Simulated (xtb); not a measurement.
These are GFN2-xTB (xtb) values and carry that method's errors.

```
xtb start.xyz --ohess tight --gfn 2 --chrg 0 --uhf 0 --iterations 400

# start.xyz
14

C     -1.941863     0.039092    -0.058463
C     -0.538665    -0.367828     0.374164
C      0.538665     0.367827    -0.419137
C      1.941863    -0.039092     0.013490
H     -2.692171    -0.496357     0.518839
H     -2.095898    -0.184017    -1.112186
H     -2.092183     1.106483     0.089583
H     -0.414215    -1.444516     0.236296
H     -0.410501    -0.154130     1.437959
H      0.414215     1.444516    -0.281270
H      0.410501     0.154129    -1.482933
H      2.095898     0.184017     1.067213
H      2.092184    -1.106483    -0.134557
H      2.692171     0.496358    -0.563813
```

Output:

```
[...]

           -------------------------------------------------
          |                Numerical Hessian                |
           -------------------------------------------------
step length          :   0.00500
SCC accuracy         :   0.30000
Hessian scale factor :   1.00000
frozen atoms in %    :   0.00000    0
RMS gradient         :   0.00004
estimated CPU  time      0.00 min
estimated wall time      0.00 min

writing file <hessian>.

 projected vibrational frequencies (cm⁻¹)
eigval :       -0.00    -0.00    -0.00     0.00     0.00     0.00
eigval :      109.16   214.21   246.28   265.69   426.97   776.44
eigval :      847.43   893.39   967.67  1002.40  1074.50  1110.15
eigval :     1164.44  1202.23  1257.65  1285.45  1304.14  1372.19
eigval :     1414.74  1418.18  1497.17  1499.96  1505.06  1505.27
eigval :     1507.80  1508.61  2958.37  2971.74  2976.30  2982.41
eigval :     3027.68  3029.65  3030.00  3032.51  3036.41  3036.93
           -------------------------------------------------
          |                Property Printout                |
           -------------------------------------------------

    * Orbital Energies and Occupations

         #    Occupation            Energy/Eh            Energy/eV
      -------------------------------------------------------------
         1        2.0000           -0.6179675             -16.8158
         2        2.0000           -0.5989686             -16.2988
         3        2.0000           -0.5679197             -15.4539
         4        2.0000           -0.5523984             -15.0315
         5        2.0000           -0.5138390             -13.9823
         6        2.0000           -0.4918421             -13.3837
         7        2.0000           -0.4878874             -13.2761
         8        2.0000           -0.4789776             -13.0336
         9        2.0000           -0.4546550             -12.3718
        10        2.0000           -0.4395122             -11.9597
        11        2.0000           -0.4367371             -11.8842
        12        2.0000           -0.4258105             -11.5869
        13        2.0000           -0.4195591             -11.4168 (HOMO)
        14                          0.0876147               2.3841 (LUMO)
        15                          0.1267127               3.4480
        16                          0.1277831               3.4772
        17                          0.1525449               4.1510
        18                          0.1629247               4.4334
        19                          0.1836975               4.9987
        20                          0.1937242               5.2715
        21                          0.1971256               5.3641
        22                          0.2245163               6.1094
        23                          0.2549114               6.9365
        24                          0.2645563               7.1989
       ...                                ...                  ...
        26                          0.3113855               8.4732
      -------------------------------------------------------------
                  HL-Gap            0.5071738 Eh           13.8009 eV
             Fermi-level           -0.1659722 Eh           -4.5163 eV

     #   Z          covCN         q      C6AA      α(0)
     1   6 C        3.752    -0.102    22.510     6.766
     2   6 C        3.801    -0.053    21.534     6.607
     3   6 C        3.801    -0.053    21.534     6.607
     4   6 C        3.752    -0.102    22.510     6.766
     5   1 H        0.925     0.032     2.554     2.499
     6   1 H        0.925     0.033     2.550     2.497
     7   1 H        0.925     0.033     2.550     2.497
     8   1 H        0.924     0.029     2.600     2.522
     9   1 H        0.924     0.029     2.600     2.522
    10   1 H        0.924     0.029     2.600     2.522
    11   1 H        0.924     0.029     2.600     2.522
    12   1 H        0.925     0.033     2.550     2.497
    13   1 H        0.925     0.033     2.550     2.497
    14   1 H        0.925     0.032     2.554     2.499

 Mol. C6AA /au·bohr⁶  :       1207.500270
 Mol. C8AA /au·bohr⁸  :      24480.555216
 Mol. α(0) /au        :         51.819462

Wiberg/Mayer (AO) data.
largest (>0.10) Wiberg bond orders for each atom

 ---------------------------------------------------------------------------
     #   Z sym  total        # sym  WBO       # sym  WBO       # sym  WBO
 ---------------------------------------------------------------------------
     1   6 C    3.997 --     2 C    1.019     6 H    0.988     7 H    0.988
                             5 H    0.988
     2   6 C    3.998 --     1 C    1.019     3 C    1.009     8 H    0.979
                             9 H    0.979
     3   6 C    3.998 --     4 C    1.019     2 C    1.009    11 H    0.979
                            10 H    0.979
     4   6 C    3.997 --     3 C    1.019    13 H    0.988    12 H    0.988
                            14 H    0.988
     5   1 H    0.999 --     1 C    0.988
     6   1 H    0.999 --     1 C    0.988
     7   1 H    0.999 --     1 C    0.988
     8   1 H    0.999 --     2 C    0.979
     9   1 H    0.999 --     2 C    0.979
    10   1 H    0.999 --     3 C    0.979
    11   1 H    0.999 --     3 C    0.979
    12   1 H    0.999 --     4 C    0.988
    13   1 H    0.999 --     4 C    0.988
    14   1 H    0.999 --     4 C    0.988
 ---------------------------------------------------------------------------

Topologies differ in total number of bonds
Writing topology from bond orders to xtbtopo.mol

molecular dipole:
                 x           y           z       tot (Debye)
 q only:       -0.000      -0.000       0.000
   full:       -0.000      -0.000       0.000       0.000
molecular quadrupole (traceless):
                xx          xy          yy          xz          yz          zz
 q only:        0.186      -0.035      -0.099       0.037      -0.081      -0.087
  q+dip:       -1.102       0.145       0.579      -0.149       0.400       0.523
   full:       -0.476       0.065       0.251      -0.067       0.179       0.225

           -------------------------------------------------
          |                Geometry Summary                 |
           -------------------------------------------------

      molecular mass/u    :       58.1223511
   center of mass at/Å    :       -0.0000001      -0.0000002      -0.0224866
  moments of inertia/u·Å² :        0.2162894E+02   0.1369947E+03   0.1460873E+03
rotational constants/cm⁻¹ :        0.7794018E+00   0.1230532E+00   0.1153942E+00

 * 13 selected distances

     #   Z          #   Z                                           value/Å
     1   6 C        2   6 C                                       1.5237175
     2   6 C        3   6 C                                       1.5268121 (max)
     3   6 C        4   6 C                                       1.5237172
     1   6 C        5   1 H                                       1.0876330 (min)
     1   6 C        6   1 H                                       1.0880426
     1   6 C        7   1 H                                       1.0880430
     2   6 C        8   1 H                                       1.0925899
     2   6 C        9   1 H                                       1.0925900
     3   6 C       10   1 H                                       1.0925907
     3   6 C       11   1 H                                       1.0925910
     4   6 C       12   1 H                                       1.0880426
     4   6 C       13   1 H                                       1.0880432
     4   6 C       14   1 H                                       1.0876340

 * 2 distinct bonds (by element types)

   Z      Z             #   av. dist./Å        max./Å        min./Å
   1 H    6 C          10     1.0897800     1.0925910     1.0876330
   6 C    6 C           3     1.5247489     1.5268121     1.5237172

           -------------------------------------------------
          |               Frequency Printout                |
           -------------------------------------------------
 projected vibrational frequencies (cm⁻¹)
eigval :       -0.00    -0.00    -0.00     0.00     0.00     0.00
eigval :      109.16   214.21   246.28   265.69   426.97   776.44
eigval :      847.43   893.39   967.67  1002.40  1074.50  1110.15
eigval :     1164.44  1202.23  1257.65  1285.45  1304.14  1372.19
eigval :     1414.74  1418.18  1497.17  1499.96  1505.06  1505.27
eigval :     1507.80  1508.61  2958.37  2971.74  2976.30  2982.41
eigval :     3027.68  3029.65  3030.00  3032.51  3036.41  3036.93
 reduced masses (amu)
   1:  7.34   2:  8.06   3:  9.68   4:  9.16   5:  8.50   6:  9.83   7:  6.83   8:  1.52
   9:  2.26  10:  7.79  11:  8.80  12:  1.74  13:  2.22  14:  6.52  15:  1.99  16:  2.84
  17: 10.00  18:  8.16  19:  7.22  20:  6.02  21:  3.40  22:  1.77  23:  3.86  24:  5.19
  25:  3.26  26:  3.13  27:  1.87  28:  1.82  29:  1.56  30:  1.51  31:  1.71  32:  1.59
  33:  1.92  34:  2.02  35:  1.45  36:  1.52  37:  1.96  38:  1.96  39:  1.91  40:  1.91
  41:  1.28  42:  1.29
Molecule has the following symmetry elements: (i) (C2) (sigma)
It seems to be the C2h point group
 IR intensities (km·mol⁻¹)
   1:  0.00   2:  0.00   3:  0.00   4:  0.00   5:  0.00   6:  0.00   7:  0.01   8:  0.01
   9:  0.00  10:  0.39  11:  0.00  12: 10.33  13:  0.00  14:  0.00  15:  2.30  16: 12.04
  17:  0.47  18:  0.00  19:  0.00  20:  0.00  21:  0.56  22:  0.00  23:  2.54  24:  0.00
  25:  0.00  26:  1.70  27:  0.63  28:  0.00  29:  0.00  30:  4.81  31:  2.35  32:  0.00
  33:  0.00  34: 82.92  35:  0.00  36: 62.90  37:  0.00  38:123.19  39:  0.00  40:117.13
  41: 61.79  42:  0.00
 Raman intensities (Ä⁴*amu⁻¹)
   1:  0.00   2:  0.00   3:  0.00   4:  0.00   5:  0.00   6:  0.00   7:  0.00   8:  0.00
   9:  0.00  10:  0.00  11:  0.00  12:  0.00  13:  0.00  14:  0.00  15:  0.00  16:  0.00
  17:  0.00  18:  0.00  19:  0.00  20:  0.00  21:  0.00  22:  0.00  23:  0.00  24:  0.00
  25:  0.00  26:  0.00  27:  0.00  28:  0.00  29:  0.00  30:  0.00  31:  0.00  32:  0.00
  33:  0.00  34:  0.00  35:  0.00  36:  0.00  37:  0.00  38:  0.00  39:  0.00  40:  0.00
  41:  0.00  42:  0.00
 output can be read by thermo (or use thermo option).
 writing <g98.out> molden fake output.
 recommended (thermochemical) frequency scaling factor: 1.0
           -------------------------------------------------
          |             Thermodynamic Functions             |
           -------------------------------------------------

c2h symmetry found (for desy threshold:  0.10E+00) used in thermo

          ...................................................
          :                      SETUP                      :
          :.................................................:
          :  # frequencies                          36      :
          :  # imaginary freq.                       0      :
          :  linear?                             false      :
          :  only rotor calc.                    false      :
          :  symmetry                              c2h      :
          :  rotational number                       2      :
          :  scaling factor                  1.0000000      :
          :  rotor cutoff                   50.0000000 cm⁻¹ :
          :  imag. cutoff                  -20.0000000 cm⁻¹ :
          :.................................................:

    mode    ω/cm⁻¹     T·S(HO)/kcal·mol⁻¹    T·S(FR)/kcal·mol⁻¹   T·S(vib)
   ------------------------------------------------------------------------
       1    109.16    -0.97908 ( 95.78%)    -0.82481 (  4.22%)    -0.97258
       2    214.21    -0.59853 ( 99.70%)    -0.62531 (  0.30%)    -0.59861
       3    246.28    -0.52386 ( 99.83%)    -0.58401 (  0.17%)    -0.52396
       4    265.69    -0.48423 ( 99.87%)    -0.56156 (  0.13%)    -0.48433
   ------------------------------------------------------------------------

   temp. (K)  partition function   enthalpy   heat capacity  entropy
                                   cal/mol     cal/K/mol   cal/K/mol   J/K/mol
 298.15  VIB   9.58                 1855.196     13.437     10.692
         ROT  0.251E+05              888.752      2.981     23.115
         INT  0.241E+06             2743.948     16.418     33.807
         TR   0.429E+27             1481.254      4.968     38.083
         TOT                        4225.2020    21.3860    71.8908   300.7910

       T/K    H(0)-H(T)+PV         H(T)/Eh          T*S/Eh         G(T)/Eh
   ------------------------------------------------------------------------
    298.15    0.673329E-02    0.137635E+00    0.341576E-01    0.103477E+00
   ------------------------------------------------------------------------

         :::::::::::::::::::::::::::::::::::::::::::::::::::::
         ::                  THERMODYNAMIC                  ::
         :::::::::::::::::::::::::::::::::::::::::::::::::::::
         :: total free energy         -13.561650451808 Eh   ::
         ::.................................................::
         :: total energy              -13.665127753842 Eh   ::
         :: zero point energy           0.130901642922 Eh   ::
         :: G(RRHO) w/o ZPVE           -0.027424340887 Eh   ::
         :: G(RRHO) contrib.            0.103477302035 Eh   ::
         :::::::::::::::::::::::::::::::::::::::::::::::::::::

optimized geometry written to: xtbopt.xyz

           -------------------------------------------------
          | TOTAL ENERGY              -13.665127753842 Eh   |
          | TOTAL ENTHALPY            -13.527492822862 Eh   |
          | TOTAL FREE ENERGY         -13.561650451808 Eh   |
          | GRADIENT NORM               0.000039623738 Eh/α |
          | HOMO-LUMO GAP              13.800902184929 eV   |
           -------------------------------------------------

------------------------------------------------------------------------
```

Cost: around 0.29 core-seconds (rough).
